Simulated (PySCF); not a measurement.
# C₂H₅F: spin-spin couplings at several levels of theory

Aim: compute the spin-spin couplings of C₂H₅F (`CCF`) at several levels, and see how far they spread and what each costs.

The runs use PySCF 2.14.0, with density-fitted response routines of our own; the level of theory stands in each step. All values are computed, except where a source is named. Atoms count from 0, in the outputs and in this text.

## 1. The starting structure

8 atoms, charge 0, multiplicity 1; geometry from: GFN2-xTB. The atoms were then displaced at random by about 0.01 Å, so the start is not that level's minimum.

Bonds of the start (Å): C0–C1 1.49, C1–F2 1.37, C0–H3 1.08, C0–H4 1.12, C0–H5 1.07, C1–H6 1.10, C1–H7 1.09.

## 2. Geometry optimisation at PBE0-D3(BJ)/def2-SVP

The job: settings as JSON, then the geometry in Å.

```
{"job": {"xc": "PBE0", "basis": "def2-SVP", "d3": "d3bj", "grid": 1, "shake": 0.01, "kind": "geom"}, "charge": 0, "multiplicity": 1}
C     -0.758390    -0.038260    -0.045780
C      0.730010    -0.066000     0.013460
F      1.213050     1.142970     0.440770
H     -1.156740     0.203920     0.929930
H     -1.101890     0.758750    -0.748900
H     -1.162240    -0.965620    -0.396050
H      1.188440    -0.245160    -0.968710
H      1.102900    -0.809750     0.722810
```

The run is started by

```bash
$ OMP_NUM_THREADS=1 python probes_run.py task.json out
```

One launch serves the whole session: the jobs run in the order shown.

Standard output:

```text
step   0  E = -178.72957542  max force = 0.025927
step   1  E = -178.73137417  max force = 0.002336
step   2  E = -178.73141006  max force = 0.000276
step   3  E = -178.73141376  max force = 0.000320
optimisation converged
```

It took 4.3 s on 1 thread of Arm Neoverse V1, shared host; peak memory 0.3 GiB.

Along the way:

| step | energy from step 0 (eV) | largest force component (eV/Å) |
| --- | --- | --- |
| 0 | 0.0000 | 1.3332 |
| 1 | -0.0489 | 0.1201 |
| 2 | -0.0499 | 0.0142 |
| 3 | -0.0500 | 0.0165 |

Distances of close pairs at the start and the end, largest changes first:

| bond | before (Å) | after (Å) | change (Å) |
| --- | --- | --- | --- |
| C0–H5 | 1.070 | 1.100 | +0.030 |
| C0–H3 | 1.081 | 1.100 | +0.019 |
| C0–H4 | 1.117 | 1.100 | -0.017 |
| C0–C1 | 1.490 | 1.506 | +0.017 |
| C1–H7 | 1.093 | 1.104 | +0.011 |
| C1–H6 | 1.099 | 1.104 | +0.006 |
| C1–F2 | 1.370 | 1.374 | +0.004 |

The next job starts from the end point, and lists it.

| at the end point | value |
| --- | --- |
| point group (found at 0.08 Å tolerance) | Cs |
| rotational constants (GHz, main isotopes) | 36.539, 9.449, 8.298 |
| dipole moment (D) | 1.77 |

## 3. Indirect couplings: LDA/pcJ-1

The job: settings as JSON, then the geometry in Å.

```
{"job": {"kind": "j", "xc": "LDA", "basis": "pcJ-1"}, "charge": 0, "multiplicity": 1}
C     -0.760161    -0.027947    -0.019259
C      0.745424    -0.049286     0.025970
F      1.226834     1.173590     0.427646
H     -1.175747     0.193493     0.974904
H     -1.115288     0.742590    -0.719891
H     -1.150616    -1.002258    -0.348982
H      1.170202    -0.277542    -0.967598
H      1.111542    -0.814283     0.733363
```

With the program's defaults for keys left out, this is: LDA/pcJ-1 indirect spin-spin coupling, non-relativistic, gas phase.

Standard output:

```text
coarse grid: 6360 points
cycle   1  E = -177.5948884763  dE =  3.907e-02  |g| = 5.292e-01  |ddm| = 1.953e+00
cycle   2  E = -177.5133942279  dE =  8.149e-02  |g| = 8.650e-01  |ddm| = 1.064e+00
cycle   3  E = -177.6496978442  dE = -1.363e-01  |g| = 8.686e-02  |ddm| = 6.816e-01
cycle   4  E = -177.6502672027  dE = -5.694e-04  |g| = 6.268e-02  |ddm| = 8.145e-02
cycle   5  E = -177.6510115692  dE = -7.444e-04  |g| = 5.481e-03  |ddm| = 3.870e-02
cycle   6  E = -177.6510170261  dE = -5.457e-06  |g| = 7.390e-04  |ddm| = 3.768e-03
final grid: 60880 points
cycle   7  E = -177.6710867874  dE = -8.324e-05  |g| = 4.694e-03  |ddm| = 1.230e-02
cycle   8  E = -177.6710802321  dE =  6.555e-06  |g| = 7.019e-03  |ddm| = 6.645e-03
cycle   9  E = -177.6710903187  dE = -1.009e-05  |g| = 1.070e-03  |ddm| = 4.569e-03
cycle  10  E = -177.6710903803  dE = -6.159e-08  |g| = 7.486e-04  |ddm| = 1.063e-03
cycle  11  E = -177.6710904757  dE = -9.543e-08  |g| = 2.827e-05  |ddm| = 4.920e-04
cycle  12  E = -177.6710904759  dE = -1.541e-10  |g| = 1.131e-05  |ddm| = 3.219e-05
converged SCF energy = -177.6710904759

Indirect spin-spin couplings (Hz)
  i      j    bonds     total        FC       PSO       DSO        SD
  0 C    1 C    1     24.316    24.107    -0.933     0.190     0.952
  0 C    2 F    2     11.081    11.699    -1.491    -0.172     1.044
  0 C    3 H    1    103.002   100.820     1.273     0.622     0.287
  0 C    4 H    1    102.883   100.703     1.273     0.622     0.286
  0 C    5 H    1     98.008    95.693     1.440     0.592     0.283
  0 C    6 H    2      0.653     0.775     0.110    -0.263     0.031
  0 C    7 H    2      0.655     0.776     0.111    -0.263     0.031
  1 C    2 F    1   -246.012  -295.776    29.152     0.602    20.010
  1 C    3 H    2     -4.433    -4.323     0.021    -0.179     0.047
  1 C    4 H    2     -4.483    -4.378     0.024    -0.178     0.048
  1 C    5 H    2      4.714     4.591     0.176    -0.153     0.101
  1 C    6 H    1    115.549   114.564    -0.231     0.941     0.274
  1 C    7 H    1    115.571   114.587    -0.232     0.941     0.275
  2 F    3 H    3     10.108     8.822     2.044    -0.498    -0.260
  2 F    4 H    3     10.770     9.499     2.020    -0.476    -0.273
  2 F    5 H    3     52.724    54.042     0.904    -2.223     0.001
  2 F    6 H    2     38.987    32.053    11.396    -1.500    -2.962
  2 F    7 H    2     39.015    32.051    11.422    -1.503    -2.954
  3 H    4 H    2     -7.315    -7.657     2.670    -2.559     0.232
  3 H    5 H    2     -9.191    -9.515     2.770    -2.665     0.219
  3 H    6 H    3     12.534    12.708     2.843    -3.016    -0.002
  3 H    7 H    3      4.791     4.825     0.497    -0.629     0.098
  4 H    5 H    2     -9.233    -9.556     2.766    -2.661     0.219
  4 H    6 H    3      4.624     4.662     0.515    -0.649     0.096
  4 H    7 H    3     12.468    12.642     2.845    -3.017    -0.002
  5 H    6 H    3      1.193     1.203     0.516    -0.622     0.096
  5 H    7 H    3      1.073     1.087     0.540    -0.647     0.093
  6 H    7 H    2     -6.166    -6.527     2.206    -2.196     0.352
```

Wall time 4.7 s (1 thread of Arm Neoverse V1, shared host); peak memory 0.35 GiB.

Couplings of 1 Hz or more, nine at most for each number of bonds, with means over like pairs (isotopes 13C, 19F, 1H):

| pair | bonds | J (Hz) | Fermi contact (Hz) |
| --- | --- | --- | --- |
| C1–F2 | 1 | -246.0 | -295.8 |
| C1–H6 | 1 | 115.6 | 114.6 |
| C0–H3 | 1 | 101.3 | 99.1 |
| C0–C1 | 1 | 24.3 | 24.1 |
| F2–H6 | 2 | 39.0 | 32.1 |
| C0–F2 | 2 | 11.1 | 11.7 |
| H3–H4 | 2 | -8.6 | -8.9 |
| H6–H7 | 2 | -6.2 | -6.5 |
| C1–H3 | 2 | -1.4 | -1.4 |
| F2–H3 | 3 | 24.5 | 24.1 |
| H3–H6 | 3 | 6.1 | 6.2 |

## 4. Indirect couplings: PBE/pcJ-1

Settings changed since step 3:

```diff
@@ -1,2 +1,2 @@
-{"job": {"kind": "j", "xc": "LDA", "basis": "pcJ-1"}, "charge": 0, "multiplicity": 1}
+{"job": {"kind": "j", "xc": "PBE", "basis": "pcJ-1"}, "charge": 0, "multiplicity": 1}
 C     -0.760161    -0.027947    -0.019259
```

Method: PBE/pcJ-1 indirect spin-spin coupling, non-relativistic, gas phase.

Standard output:

```text
coarse grid: 6360 points
cycle   1  E = -178.7692787782  dE =  5.006e-02  |g| = 5.305e-01  |ddm| = 1.953e+00
cycle   2  E = -178.6898948931  dE =  7.938e-02  |g| = 8.692e-01  |ddm| = 1.077e+00
cycle   3  E = -178.8227707597  dE = -1.329e-01  |g| = 8.802e-02  |ddm| = 6.948e-01
cycle   4  E = -178.8237032201  dE = -9.325e-04  |g| = 5.195e-02  |ddm| = 8.001e-02
cycle   5  E = -178.8242350296  dE = -5.318e-04  |g| = 5.048e-03  |ddm| = 3.273e-02
cycle   6  E = -178.8242398230  dE = -4.793e-06  |g| = 7.352e-04  |ddm| = 3.629e-03
final grid: 60880 points
cycle   7  E = -178.8558126280  dE = -1.029e-04  |g| = 1.202e-02  |ddm| = 1.820e-02
cycle   8  E = -178.8557512889  dE =  6.134e-05  |g| = 2.146e-02  |ddm| = 1.985e-02
cycle   9  E = -178.8558440970  dE = -9.281e-05  |g| = 2.001e-03  |ddm| = 1.251e-02
cycle  10  E = -178.8558447318  dE = -6.348e-07  |g| = 6.340e-04  |ddm| = 1.886e-03
cycle  11  E = -178.8558447943  dE = -6.254e-08  |g| = 6.324e-05  |ddm| = 4.060e-04
cycle  12  E = -178.8558447949  dE = -6.215e-10  |g| = 2.957e-05  |ddm| = 6.073e-05
converged SCF energy = -178.8558447949

Indirect spin-spin couplings (Hz)
  i      j    bonds     total        FC       PSO       DSO        SD
  0 C    1 C    1     34.743    34.475    -0.948     0.189     1.027
  0 C    2 F    2     16.608    17.569    -1.776    -0.171     0.987
  0 C    3 H    1    123.377   121.348     1.178     0.616     0.235
  0 C    4 H    1    123.248   121.221     1.178     0.617     0.233
  0 C    5 H    1    117.719   115.573     1.333     0.586     0.227
  0 C    6 H    2     -0.099     0.009     0.112    -0.263     0.043
  0 C    7 H    2     -0.097     0.010     0.113    -0.263     0.044
  1 C    2 F    1   -258.514  -304.017    24.304     0.603    20.595
  1 C    3 H    2     -6.045    -5.954     0.026    -0.179     0.063
  1 C    4 H    2     -6.103    -6.017     0.028    -0.178     0.064
  1 C    5 H    2      3.666     3.546     0.157    -0.154     0.117
  1 C    6 H    1    138.651   137.727    -0.250     0.936     0.237
  1 C    7 H    1    138.667   137.744    -0.250     0.936     0.238
  2 F    3 H    3      9.198     8.064     1.906    -0.498    -0.274
  2 F    4 H    3      9.846     8.727     1.884    -0.477    -0.288
  2 F    5 H    3     53.172    54.603     0.862    -2.222    -0.070
  2 F    6 H    2     48.607    42.395    10.949    -1.501    -3.236
  2 F    7 H    2     48.662    42.421    10.975    -1.504    -3.229
  3 H    4 H    2    -10.903   -11.254     2.679    -2.567     0.239
  3 H    5 H    2    -13.068   -13.400     2.779    -2.672     0.225
  3 H    6 H    3     14.848    15.017     2.849    -3.017    -0.000
  3 H    7 H    3      5.528     5.551     0.504    -0.631     0.104
  4 H    5 H    2    -13.124   -13.456     2.774    -2.668     0.225
  4 H    6 H    3      5.346     5.372     0.523    -0.651     0.102
  4 H    7 H    3     14.772    14.940     2.850    -3.018     0.000
  5 H    6 H    3      1.477     1.478     0.522    -0.624     0.101
  5 H    7 H    3      1.351     1.356     0.546    -0.649     0.098
  6 H    7 H    2     -8.551    -8.928     2.214    -2.205     0.368
```

Run time: 7.2 s. Hardware: 1 thread of Arm Neoverse V1, shared host; peak memory 0.38 GiB.

Key values: J(C1,F2) -258.5 Hz, J(C1,H6) 138.7 Hz, J(C0,H3) 121.4 Hz (means over like pairs).

## 5. Spin-spin couplings: KT2/pcJ-1

Settings changed since step 4:

```diff
@@ -1,2 +1,2 @@
-{"job": {"kind": "j", "xc": "PBE", "basis": "pcJ-1"}, "charge": 0, "multiplicity": 1}
+{"job": {"kind": "j", "xc": "KT2", "basis": "pcJ-1"}, "charge": 0, "multiplicity": 1}
 C     -0.760161    -0.027947    -0.019259
```

Method: KT2/pcJ-1 indirect spin-spin coupling, non-relativistic, gas phase.

Standard output:

```text
coarse grid: 6360 points
cycle   1  E = -181.6087140914  dE =  6.893e-02  |g| = 6.446e-01  |ddm| = 1.934e+00
cycle   2  E = -181.4833503968  dE =  1.254e-01  |g| = 1.100e+00  |ddm| = 1.317e+00
cycle   3  E = -181.6758229329  dE = -1.925e-01  |g| = 1.122e-01  |ddm| = 9.387e-01
cycle   4  E = -181.6780687769  dE = -2.246e-03  |g| = 4.307e-02  |ddm| = 9.772e-02
cycle   5  E = -181.6784878655  dE = -4.191e-04  |g| = 5.678e-03  |ddm| = 3.050e-02
cycle   6  E = -181.6784941192  dE = -6.254e-06  |g| = 9.429e-04  |ddm| = 4.457e-03
final grid: 60880 points
cycle   7  E = -181.7227404405  dE = -3.867e-04  |g| = 2.805e-02  |ddm| = 2.706e-02
cycle   8  E = -181.7224758888  dE =  2.646e-04  |g| = 4.906e-02  |ddm| = 4.066e-02
cycle   9  E = -181.7228503232  dE = -3.744e-04  |g| = 2.303e-03  |ddm| = 2.875e-02
cycle  10  E = -181.7228508914  dE = -5.682e-07  |g| = 1.033e-03  |ddm| = 2.261e-03
cycle  11  E = -181.7228511531  dE = -2.617e-07  |g| = 9.702e-05  |ddm| = 8.308e-04
cycle  12  E = -181.7228511552  dE = -2.133e-09  |g| = 2.197e-05  |ddm| = 9.208e-05
cycle  13  E = -181.7228511553  dE = -9.197e-11  |g| = 9.403e-06  |ddm| = 2.172e-05
converged SCF energy = -181.7228511553

Indirect spin-spin couplings (Hz)
  i      j    bonds     total        FC       PSO       DSO        SD
  0 C    1 C    1     25.469    25.150    -0.888     0.189     1.018
  0 C    2 F    2     10.594    11.335    -1.722    -0.171     1.152
  0 C    3 H    1    129.176   127.258     1.102     0.601     0.214
  0 C    4 H    1    129.026   127.109     1.102     0.602     0.213
  0 C    5 H    1    123.281   121.251     1.248     0.572     0.210
  0 C    6 H    2     -0.184    -0.070     0.112    -0.265     0.040
  0 C    7 H    2     -0.181    -0.069     0.112    -0.265     0.041
  1 C    2 F    1   -255.699  -300.328    22.759     0.605    21.265
  1 C    3 H    2     -7.388    -7.298     0.031    -0.181     0.060
  1 C    4 H    2     -7.458    -7.373     0.034    -0.180     0.061
  1 C    5 H    2      4.119     4.009     0.156    -0.156     0.110
  1 C    6 H    1    146.497   145.665    -0.271     0.921     0.182
  1 C    7 H    1    146.513   145.681    -0.271     0.921     0.182
  2 F    3 H    3      8.415     7.381     1.868    -0.505    -0.329
  2 F    4 H    3      9.073     8.056     1.846    -0.484    -0.345
  2 F    5 H    3     56.655    58.084     0.888    -2.227    -0.090
  2 F    6 H    2     49.421    44.122    10.607    -1.515    -3.793
  2 F    7 H    2     49.429    44.097    10.634    -1.518    -3.783
  3 H    4 H    2    -15.148   -15.521     2.698    -2.596     0.270
  3 H    5 H    2    -18.023   -18.375     2.798    -2.701     0.255
  3 H    6 H    3     19.212    19.388     2.851    -3.026    -0.001
  3 H    7 H    3      6.661     6.679     0.512    -0.642     0.112
  4 H    5 H    2    -18.097   -18.449     2.793    -2.696     0.255
  4 H    6 H    3      6.435     6.456     0.531    -0.661     0.110
  4 H    7 H    3     19.107    19.283     2.853    -3.028    -0.001
  5 H    6 H    3      1.517     1.514     0.529    -0.634     0.108
  5 H    7 H    3      1.365     1.367     0.554    -0.660     0.104
  6 H    7 H    2    -12.276   -12.679     2.237    -2.234     0.400
```

Run time: 7.6 s. Hardware: 1 thread of Arm Neoverse V1, shared host; peak memory 0.38 GiB.

This run: J(C1,F2) -255.7 Hz, J(C1,H6) 146.5 Hz, J(C0,H3) 127.2 Hz (means over like pairs).

## 6. Indirect couplings: PBE0/pcJ-1

Settings changed since step 5:

```diff
@@ -1,2 +1,2 @@
-{"job": {"kind": "j", "xc": "KT2", "basis": "pcJ-1"}, "charge": 0, "multiplicity": 1}
+{"job": {"kind": "j", "xc": "PBE0", "basis": "pcJ-1"}, "charge": 0, "multiplicity": 1}
 C     -0.760161    -0.027947    -0.019259
```

Method: PBE0/pcJ-1 indirect spin-spin coupling, non-relativistic, gas phase.

Standard output:

```text
coarse grid: 6360 points
cycle   1  E = -178.8084717750  dE =  7.472e-02  |g| = 4.621e-01  |ddm| = 1.917e+00
cycle   2  E = -178.7885825224  dE =  1.989e-02  |g| = 6.155e-01  |ddm| = 6.539e-01
cycle   3  E = -178.8450480547  dE = -5.647e-02  |g| = 4.866e-02  |ddm| = 3.696e-01
cycle   4  E = -178.8453628865  dE = -3.148e-04  |g| = 2.596e-02  |ddm| = 3.896e-02
cycle   5  E = -178.8455079015  dE = -1.450e-04  |g| = 2.676e-03  |ddm| = 1.733e-02
cycle   6  E = -178.8455091916  dE = -1.290e-06  |g| = 3.798e-04  |ddm| = 1.576e-03
final grid: 60880 points
cycle   7  E = -178.8686122085  dE = -6.861e-05  |g| = 6.425e-03  |ddm| = 1.283e-02
cycle   8  E = -178.8686076104  dE =  4.598e-06  |g| = 8.258e-03  |ddm| = 8.618e-03
cycle   9  E = -178.8686215528  dE = -1.394e-05  |g| = 8.030e-04  |ddm| = 4.604e-03
cycle  10  E = -178.8686216383  dE = -8.549e-08  |g| = 3.075e-04  |ddm| = 6.744e-04
cycle  11  E = -178.8686216523  dE = -1.395e-08  |g| = 2.022e-05  |ddm| = 1.689e-04
cycle  12  E = -178.8686216523  dE = -6.429e-11  |g| = 7.712e-06  |ddm| = 1.560e-05
converged SCF energy = -178.8686216523

Indirect spin-spin couplings (Hz)
  i      j    bonds     total        FC       PSO       DSO        SD
  0 C    1 C    1     39.953    39.574    -0.872     0.188     1.063
  0 C    2 F    2     21.594    22.072    -1.298    -0.171     0.991
  0 C    3 H    1    127.088   125.202     1.138     0.609     0.139
  0 C    4 H    1    126.960   125.075     1.138     0.610     0.138
  0 C    5 H    1    121.685   119.690     1.286     0.579     0.130
  0 C    6 H    2     -1.549    -1.453     0.128    -0.265     0.042
  0 C    7 H    2     -1.547    -1.453     0.128    -0.265     0.042
  1 C    2 F    1   -229.003  -277.203    26.441     0.603    21.156
  1 C    3 H    2     -7.320    -7.243     0.040    -0.181     0.064
  1 C    4 H    2     -7.379    -7.306     0.042    -0.180     0.064
  1 C    5 H    2      1.982     1.856     0.170    -0.155     0.112
  1 C    6 H    1    144.205   143.397    -0.241     0.924     0.125
  1 C    7 H    1    144.221   143.413    -0.242     0.924     0.126
  2 F    3 H    3      8.351     7.240     1.934    -0.502    -0.322
  2 F    4 H    3      8.968     7.873     1.911    -0.480    -0.337
  2 F    5 H    3     52.632    53.892     1.137    -2.224    -0.174
  2 F    6 H    2     52.225    46.383    10.806    -1.510    -3.455
  2 F    7 H    2     52.266    46.397    10.829    -1.513    -3.448
  3 H    4 H    2    -13.124   -13.470     2.670    -2.586     0.262
  3 H    5 H    2    -15.147   -15.473     2.770    -2.691     0.247
  3 H    6 H    3     15.133    15.300     2.853    -3.023     0.004
  3 H    7 H    3      5.648     5.671     0.509    -0.639     0.107
  4 H    5 H    2    -15.206   -15.532     2.766    -2.687     0.247
  4 H    6 H    3      5.466     5.492     0.528    -0.659     0.104
  4 H    7 H    3     15.057    15.223     2.854    -3.024     0.004
  5 H    6 H    3      1.651     1.653     0.526    -0.632     0.103
  5 H    7 H    3      1.524     1.531     0.550    -0.657     0.100
  6 H    7 H    2    -10.628   -11.021     2.227    -2.229     0.395
```

Wall time 7.4 s (1 thread of Arm Neoverse V1, shared host); peak memory 0.47 GiB.

This run: J(C1,F2) -229.0 Hz, J(C1,H6) 144.2 Hz, J(C0,H3) 125.2 Hz (means over like pairs).

## 7. J couplings: B97-2/pcJ-1

Settings changed since step 6:

```diff
@@ -1,2 +1,2 @@
-{"job": {"kind": "j", "xc": "PBE0", "basis": "pcJ-1"}, "charge": 0, "multiplicity": 1}
+{"job": {"kind": "j", "xc": "B97-2", "basis": "pcJ-1"}, "charge": 0, "multiplicity": 1}
 C     -0.760161    -0.027947    -0.019259
```

With the program's defaults for keys left out, this is: B97-2/pcJ-1 indirect spin-spin coupling, non-relativistic, gas phase.

Standard output:

```text
coarse grid: 6360 points
cycle   1  E = -178.9489840835  dE =  6.817e-02  |g| = 4.948e-01  |ddm| = 1.923e+00
cycle   2  E = -178.9201904418  dE =  2.879e-02  |g| = 6.861e-01  |ddm| = 7.226e-01
cycle   3  E = -178.9899834958  dE = -6.979e-02  |g| = 5.269e-02  |ddm| = 4.220e-01
cycle   4  E = -178.9903925465  dE = -4.091e-04  |g| = 2.725e-02  |ddm| = 4.394e-02
cycle   5  E = -178.9905539085  dE = -1.614e-04  |g| = 2.719e-03  |ddm| = 1.824e-02
cycle   6  E = -178.9905552256  dE = -1.317e-06  |g| = 3.609e-04  |ddm| = 1.663e-03
final grid: 60880 points
cycle   7  E = -179.0083310476  dE = -8.044e-05  |g| = 7.723e-03  |ddm| = 1.331e-02
cycle   8  E = -179.0083247456  dE =  6.302e-06  |g| = 1.001e-02  |ddm| = 8.587e-03
cycle   9  E = -179.0083378820  dE = -1.314e-05  |g| = 6.963e-04  |ddm| = 5.492e-03
cycle  10  E = -179.0083379466  dE = -6.463e-08  |g| = 3.266e-04  |ddm| = 5.446e-04
cycle  11  E = -179.0083379722  dE = -2.554e-08  |g| = 1.866e-05  |ddm| = 2.211e-04
cycle  12  E = -179.0083379723  dE = -6.725e-11  |g| = 5.710e-06  |ddm| = 1.849e-05
converged SCF energy = -179.0083379723

Indirect spin-spin couplings (Hz)
  i      j    bonds     total        FC       PSO       DSO        SD
  0 C    1 C    1     39.382    39.110    -0.885     0.188     0.970
  0 C    2 F    2     19.143    19.650    -1.357    -0.171     1.021
  0 C    3 H    1    121.662   119.730     1.105     0.607     0.220
  0 C    4 H    1    121.531   119.601     1.105     0.608     0.218
  0 C    5 H    1    116.487   114.446     1.251     0.577     0.213
  0 C    6 H    2     -0.681    -0.575     0.128    -0.266     0.032
  0 C    7 H    2     -0.681    -0.576     0.129    -0.266     0.032
  1 C    2 F    1   -221.813  -266.999    24.761     0.603    19.823
  1 C    3 H    2     -6.172    -6.083     0.039    -0.181     0.053
  1 C    4 H    2     -6.235    -6.150     0.042    -0.180     0.054
  1 C    5 H    2      2.884     2.789     0.164    -0.156     0.086
  1 C    6 H    1    138.183   137.296    -0.260     0.922     0.225
  1 C    7 H    1    138.186   137.299    -0.261     0.922     0.225
  2 F    3 H    3      8.413     7.347     1.883    -0.502    -0.315
  2 F    4 H    3      9.001     7.950     1.860    -0.480    -0.328
  2 F    5 H    3     50.824    52.058     1.129    -2.225    -0.138
  2 F    6 H    2     46.233    40.241    10.622    -1.512    -3.118
  2 F    7 H    2     46.245    40.223    10.645    -1.515    -3.108
  3 H    4 H    2    -11.189   -11.518     2.677    -2.591     0.244
  3 H    5 H    2    -12.969   -13.281     2.777    -2.696     0.231
  3 H    6 H    3     14.068    14.225     2.856    -3.024     0.013
  3 H    7 H    3      5.247     5.280     0.512    -0.640     0.094
  4 H    5 H    2    -13.022   -13.333     2.772    -2.692     0.231
  4 H    6 H    3      5.078     5.114     0.531    -0.659     0.092
  4 H    7 H    3     13.997    14.153     2.857    -3.026     0.013
  5 H    6 H    3      1.595     1.609     0.528    -0.633     0.090
  5 H    7 H    3      1.475     1.494     0.553    -0.658     0.087
  6 H    7 H    2     -9.277    -9.641     2.231    -2.234     0.367
```

Wall time 7.2 s (1 thread of Arm Neoverse V1, shared host); peak memory 0.48 GiB.

This run: J(C1,F2) -221.8 Hz, J(C1,H6) 138.2 Hz, J(C0,H3) 119.9 Hz (means over like pairs).

(Continued in part 2 of 2.)
